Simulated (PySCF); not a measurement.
One of the candidates below gave these computed data.

All candidates are C5H10O.

| technique | computed result |
| --- | --- |
| 1H NMR | chemical shifts (computed TMS as zero) by class: 6.73 (1 H), 4.30 (1 H), 4.08 (1 H), 4.05 (1 H), 1.21 (6 H) ppm [GIAO B97-2/pcSseg-2] |
| 13C NMR | chemical shifts (computed TMS as zero) by class: 159.7 (1 C), 86.5 (1 C), 72.1 (1 C), 22.5 (2 C) ppm [GIAO B97-2/pcSseg-2] |
| NMR, other nuclei | isotropic shieldings of nuclei other than C and H, by class: 165 (1 O) ppm [GIAO B97-2/pcSseg-2] |
| Dipole | 1.08 D [B97-2/pcSseg-2] |
| Rotational structure | rotational constants A, B, C: 6.343, 2.458, 2.055 GHz [PBE0-D3(BJ)/def2-TZVP] |

The electronic properties come from PySCF, for the isolated species, density fitting. Levels stand in brackets. Isolated species at its PBE0-D3(BJ)/def2-TZVP geometry (one conformer only). Each NMR value is the plain mean over a class of atoms that symmetry, rotation or inversion makes alike.

Task: Which candidate is it?
A. `CCCC(C)=O`
B. `CC(=O)C(C)C`
C. `C=COC(C)C`
D. `C1CCOCC1`

Result: C. It is `C=COC(C)C`. Numbering: `[CH2:1]=[CH:2][O:3][CH:4]([CH3:5])[CH3:6]`. Its formula, C5H10O, gives 1 degree of unsaturation: 0 rings and 1 π bond in the structure found. 5 carbons fall into 4 classes; from least to most shielded: vinylic carbon bearing oxygen [C2] (159.7 ppm), terminal =CH2 carbon [C1] (86.5 ppm), sp3 carbon bound to oxygen [C4] (72.1 ppm), methyl carbon [C5/C6] (22.5 ppm, 2 C, up to 4.5 ppm apart in this geometry). Hydrogen classes from least to most shielded: 1 H on a vinylic carbon bearing oxygen, C2 (6.73 ppm), 1 H on an sp3 carbon bound to oxygen, C4 (4.30 ppm), 1 H on a terminal =CH2 carbon, C1 (4.08 ppm), 1 H on a terminal =CH2 carbon, C1 (4.05 ppm), 6 H on 2 methyl carbons, C5/C6 (1.21 ppm, a mean of values up to 1.3 ppm apart in this geometry). The other shieldings belong to: 165 ppm, ether oxygen [O3]. The optimised geometry has point group C1 and is an asymmetric top.

The others, at the same levels:
- `CC(=O)C(C)C` fails: its computed 13C shifts are 220.1 (1 C), 45.1 (1 C), 29.8 (1 C), 21.0 (2 C) ppm, 1H shifts are 2.64 (1 H), 2.11 (3 H), 1.04 (6 H) ppm and rotational constant A is 4.794 GHz (against 6.343 GHz).
- `C1CCOCC1` fails: it has 3 carbon classes against 4; its computed 13C shifts are 73.0 (2 C), 30.7 (2 C), 28.0 (1 C) ppm, 1H shifts are 3.62 (4 H), 1.61 (2 H), 1.47 (4 H) ppm and rotational constant A is 4.734 GHz (against 6.343 GHz).
- `CCCC(C)=O` fails: it has 5 carbon classes against 4; its computed 13C shifts are 214.8 (1 C), 49.0 (1 C), 31.2 (1 C), 20.9 (1 C), 16.2 (1 C) ppm, 1H shifts are 2.38 (2 H), 2.09 (3 H), 1.56 (2 H), 0.90 (3 H) ppm and rotational constant A is 8.429 GHz (against 6.343 GHz).

Each candidate is one conformer, not necessarily the lowest. The conformers computed, where there is a choice (atom-mapped SMILES and torsion angles):
- `[CH2:1]=[CH:2][O:3][CH:4]([CH3:5])[CH3:6]`: C1–C2–O3–C4 0°, C2–O3–C4–C5 -157°
- `[CH3:1][C:2](=[O:3])[CH:4]([CH3:5])[CH3:6]`: C1–C2–C4–C5 -154°
- `[CH3:1][CH2:2][CH2:3][C:4]([CH3:5])=[O:6]`: C1–C2–C3–C4 177°, C2–C3–C4–C5 175°

Wall-clock times with 16 atoms in the input: B97-2/pcSseg-2 NMR shielding (4 runs), 54 to 74 s each; PBE0-D3(BJ)/def2-TZVP geometry optimisation (4 runs), 2.2 to 3.5 min each. They ran on one thread of Arm Neoverse V1 or Intel Xeon Platinum 8259CL. Each time covers all that its run computed. The hosts were shared with other jobs, which can slow a run.
